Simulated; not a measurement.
# Cl2H2Si: molecular dynamics, part 2 of 2

The plan is to follow the molecule's vibrations and see whether its bonds hold. The start is relaxed first. Runs: 166 steps of 0.5 fs under a Langevin thermostat at 400 K; 166 steps of 0.5 fs under a Langevin thermostat at 1000 K; 166 steps of 1 fs at constant energy, with velocities drawn for 500 K. SMILES of the start: Cl[SiH2]Cl.

RKS PBE/def2-SVP.

## Step 11: Run 3

166 steps of 1 fs at constant energy, with velocities drawn for 500 K, from the relaxed start.

input.yaml

```yaml
crystal:
  periodic: [false, false, false]
  atoms:
    - { symbol: Si, position_ang: [0.006345, -0.01027, -0.00811] }
    - { symbol: H, position_ang: [0.024995, -0.04296, 1.486774] }
    - { symbol: Cl, position_ang: [1.961752, 0.003775, -0.690467] }
    - { symbol: H, position_ang: [-0.691988, 1.199348, -0.542156] }
    - { symbol: Cl, position_ang: [-0.983404, -1.696593, -0.69084] }
basis:
  gaussian: { orbitals: def2-SVP }
hamiltonian:
  xc: pbe
md:
  timestep: 1.0
  n_steps: 166
  ensemble: nve
  temperature: 500.0
  initial_velocities: maxwell_boltzmann
  seed: 691983
```

Started as:

```bash
$ dft run input.yaml --threads 1 --pin off --max-ram 2048MiB --backend cpu --events-out ev --progress --plain --runs-dir out
```

The log of the run, cut to the lines that bear on the results:

```text
Warning: RAYON_NUM_THREADS=1 ignored (pool sized by the plan → 1); use --threads N
[...]
Functional definition: PBE
[...]
702 factors; their error is unknown
[...]
mean field -32933.07560418 eV, -1210.2682056130 hartree, gradient 4.2e-5 eV, S^2 0.000000; 0 other end points of the search recorded, 0 dependent functions left out
[...]
reference -32933.07562977 eV, -1210.2682065537 hartree; 25, 25 occupied and 39, 39 virtual orbitals, 702 factors
md step     0: t =     0.00 fs  T =   500.0 K  F+E_penalty+E_count = -32933.07560418 eV  E_kin = 0.193890 eV  conserved = -32932.88171418 eV  (22 SCF iters)
[...]
md step    21: t =    21.00 fs  T =   380.2 K  F+E_penalty+E_count = -32933.02897058 eV  E_kin = 0.147434 eV  conserved = -32932.88153707 eV  (25 SCF iters)
[...]
md step    42: t =    42.00 fs  T =   148.6 K  F+E_penalty+E_count = -32932.93843882 eV  E_kin = 0.057623 eV  conserved = -32932.88081612 eV  (25 SCF iters)
[...]
md step    63: t =    63.00 fs  T =   191.3 K  F+E_penalty+E_count = -32932.95491886 eV  E_kin = 0.074181 eV  conserved = -32932.88073751 eV  (25 SCF iters)
[...]
md step    82: t =    82.00 fs  T =   407.8 K  F+E_penalty+E_count = -32933.03965332 eV  E_kin = 0.158152 eV  conserved = -32932.88150101 eV  (25 SCF iters)
md step    83: t =    83.00 fs  T =   371.2 K  F+E_penalty+E_count = -32933.02529075 eV  E_kin = 0.143958 eV  conserved = -32932.88133255 eV  (26 SCF iters)
```

## Step 12: More of the same log: dynamics from the start

Output, continued, cut to the lines that bear on the results:

```text
md step    84: t =    84.00 fs  T =   322.4 K  F+E_penalty+E_count = -32933.00604138 eV  E_kin = 0.125023 eV  conserved = -32932.88101809 eV  (26 SCF iters)
[...]
md step   104: t =   104.00 fs  T =   332.0 K  F+E_penalty+E_count = -32933.01005772 eV  E_kin = 0.128762 eV  conserved = -32932.88129543 eV  (27 SCF iters)
[...]
md step   124: t =   124.00 fs  T =   203.8 K  F+E_penalty+E_count = -32932.95971355 eV  E_kin = 0.079034 eV  conserved = -32932.88067982 eV  (25 SCF iters)
[...]
md step   144: t =   144.00 fs  T =   155.9 K  F+E_penalty+E_count = -32932.94156250 eV  E_kin = 0.060465 eV  conserved = -32932.88109765 eV  (26 SCF iters)
[...]
md step   164: t =   164.00 fs  T =   161.5 K  F+E_penalty+E_count = -32932.94353404 eV  E_kin = 0.062630 eV  conserved = -32932.88090440 eV  (27 SCF iters)
[...]
md step   165: t =   165.00 fs  T =   182.8 K  F+E_penalty+E_count = -32932.95199920 eV  E_kin = 0.070896 eV  conserved = -32932.88110305 eV  (26 SCF iters)
[...]
md step   166: t =   166.00 fs  T =   202.2 K  F+E_penalty+E_count = -32932.95955638 eV  E_kin = 0.078417 eV  conserved = -32932.88113898 eV  (24 SCF iters)
Total energy: -32932.95958237 eV, -1210.2639418904 hartree
Atom 0 at     0.011191    -0.060114    -0.034742 Å, force     0.881379     0.750515    -0.335174 eV/Å
Atom 1 at     0.245653     0.057400     1.424458 Å, force    -0.449871    -0.299319     0.336495 eV/Å
Atom 2 at     2.015803     0.055585    -0.677164 Å, force    -0.443302    -0.288288    -0.157592 eV/Å
Atom 3 at    -0.645179     1.167036    -0.591877 Å, force    -0.140936    -0.133352     0.027260 eV/Å
Atom 4 at    -1.048899    -1.710849    -0.679858 Å, force     0.152730    -0.029557     0.129011 eV/Å
Dipole moment:    -0.196931     0.090504     0.142386 e Å
```

Run time: 3.8 min. Hardware: 1 thread of Arm Neoverse V1, shared host; peak memory 0.1 GiB.

## Step 13: What the atoms did

One step in 12; energies are changes from step 0:

```
time (fs)  T (K)  potential energy change (meV/atom)  total energy change (meV/atom)
      0.0    500                                 0.0                            0.00
     12.0    181                                25.0                            0.22
     24.0    290                                16.4                            0.15
     36.0    196                                23.6                            0.06
     48.0    105                                30.9                            0.24
     60.0    281                                17.0                            0.03
     72.0    211                                22.6                            0.21
     84.0    322                                13.9                            0.14
     96.0    402                                 7.7                            0.05
    108.0    193                                24.0                            0.23
    120.0    309                                14.8                            0.03
    132.0    125                                29.3                            0.21
    144.0    156                                26.8                            0.12
    156.0    271                                17.8                            0.10
    166.0    202                                23.2                            0.12
```

time (fs), T (K) and a bar:
```
      0.0        500 ##############################
      7.0        277 ############
     14.0        249 ##########
     22.0        366 ###################
     29.0        194 #####
     36.0        196 #####
     43.0        157 ##
     51.0        168 ###
     58.0        260 ###########
     65.0        156 ##
     72.0        211 #######
     79.0        422 ########################
     87.0        219 #######
     94.0        307 ##############
    101.0        375 ####################
    108.0        193 #####
    115.0        245 #########
    123.0        234 #########
    130.0        128 
    137.0        206 ######
    144.0        156 ##
    152.0        258 ##########
    159.0        225 ########
    166.0        202 ######
```

Maxima of the velocity power spectrum (cm⁻¹, relative height; resolution about 400 cm⁻¹): 800 (93), 2210 (22).

## Step 14: Frames from the trajectory

Extended XYZ, with forces in eV/Å:

```xyz
5
time_fs=21.0 T=380 dE=0.0466
Si   -0.006    0.038    0.023   -0.341   -0.585    0.054
H     0.036    0.016    1.517   -0.003   -0.017    0.025
Cl    1.907   -0.050   -0.702    0.467    0.296   -0.106
H    -0.795    1.188   -0.481    0.052    0.278   -0.127
Cl   -0.916   -1.682   -0.707   -0.175    0.029    0.154
5
time_fs=42.0 T=149 dE=0.1372
Si   -0.047    0.045    0.049    0.726    0.440    0.103
H    -0.119    0.006    1.583    0.107    0.028   -0.652
Cl    1.897   -0.074   -0.721   -0.011    0.220    0.400
H    -0.568    1.355   -0.521   -0.183   -0.470    0.193
Cl   -0.875   -1.669   -0.709   -0.638   -0.219   -0.044
5
time_fs=62.0 T=228 dE=0.1060
Si   -0.016    0.051    0.034   -0.266   -0.699   -0.500
H     0.088    0.041    1.496   -0.053   -0.018    0.544
Cl    1.896   -0.066   -0.705    0.394    0.437   -0.130
H    -0.890    1.142   -0.464    0.179    0.382   -0.115
Cl   -0.896   -1.676   -0.711   -0.255   -0.103    0.201
5
time_fs=83.0 T=371 dE=0.0503
Si   -0.005    0.006    0.005    0.333    0.234    0.237
H     0.007   -0.029    1.515   -0.063   -0.036   -0.255
Cl    1.937   -0.016   -0.697    0.272   -0.070    0.016
H    -0.528    1.315   -0.515   -0.346   -0.255    0.011
Cl   -0.953   -1.693   -0.696   -0.196    0.128   -0.009
5
time_fs=104.0 T=332 dE=0.0655
Si    0.015   -0.036   -0.023   -0.400    0.155   -0.024
H    -0.046   -0.092    1.484    0.233    0.112   -0.229
Cl    2.004    0.035   -0.687   -0.567   -0.024    0.168
H    -0.827    1.096   -0.588    0.524   -0.053    0.163
Cl   -1.027   -1.704   -0.681    0.211   -0.190   -0.078
5
time_fs=124.0 T=204 dE=0.1159
Si    0.041   -0.064   -0.057    0.271   -0.032   -0.324
H     0.210   -0.050    1.391   -0.287   -0.187    0.762
Cl    2.022    0.074   -0.667   -0.009   -0.326   -0.321
H    -0.571    1.185   -0.551   -0.399    0.159   -0.188
Cl   -1.079   -1.724   -0.673    0.424    0.386    0.072
5
time_fs=145.0 T=138 dE=0.1414
Si    0.055   -0.075   -0.063   -1.060    0.093    0.550
H    -0.120   -0.221    1.447    0.493    0.319   -0.418
Cl    2.030    0.082   -0.670   -0.195   -0.231    0.048
H    -0.718    1.101   -0.619    0.361   -0.083    0.129
Cl   -1.085   -1.716   -0.665    0.401   -0.098   -0.309
5
time_fs=166.0 T=202 dE=0.1160
Si    0.011   -0.060   -0.035    0.881    0.750   -0.335
H     0.246    0.057    1.425   -0.450   -0.299    0.337
Cl    2.016    0.056   -0.677   -0.443   -0.288   -0.158
H    -0.645    1.167   -0.592   -0.141   -0.133    0.027
Cl   -1.049   -1.711   -0.680    0.153   -0.030    0.129
```

On run 3: The temperature starts at 500 K and averages 236 K in the second half, where it ranges from 119 to 442 K; a mean near half the start is what vibrations about a minimum give, since they share energy equally between motion and strain. The total energy strays from its start by at most 0.26 meV/atom, 1.4 % of the mean kinetic energy, which is good for a step of 1 fs. The bonds all hold.

## Step 15: Results

The summary covers parts 1 to 2.

```
                                 quantity                                    value
                  relaxation of the start                  2 moves, 0.090 eV lower
                            run 1: length                      166 steps of 0.5 fs
  run 1: temperature, first and last step                            320 and 404 K
          run 1: temperature, second half            mean 562 K, from 277 to 901 K
     run 1: potential energy, second half  +58 meV/atom from this run's first step
            run 1: bonds formed or broken                                        0
                            run 2: length                      166 steps of 0.5 fs
  run 2: temperature, first and last step                            800 and 587 K
          run 2: temperature, second half            mean 661 K, from 555 to 839 K
     run 2: potential energy, second half  +31 meV/atom from this run's first step
            run 2: bonds formed or broken                                        0
                            run 3: length                        166 steps of 1 fs
  run 3: temperature, first and last step                            500 and 202 K
          run 3: temperature, second half            mean 236 K, from 119 to 442 K
     run 3: potential energy, second half  +21 meV/atom from this run's first step
run 3: largest change of the total energy                            0.26 meV/atom
            run 3: bonds formed or broken                                        0
```

What this shows: Mean temperatures of the second halves: 562 K, 661 K, 236 K. No bond formed or broke in any run. Averages from a run of 166 fs with 5 atoms are rough. The nuclei move classically, without zero-point motion, which matters most for hydrogen.
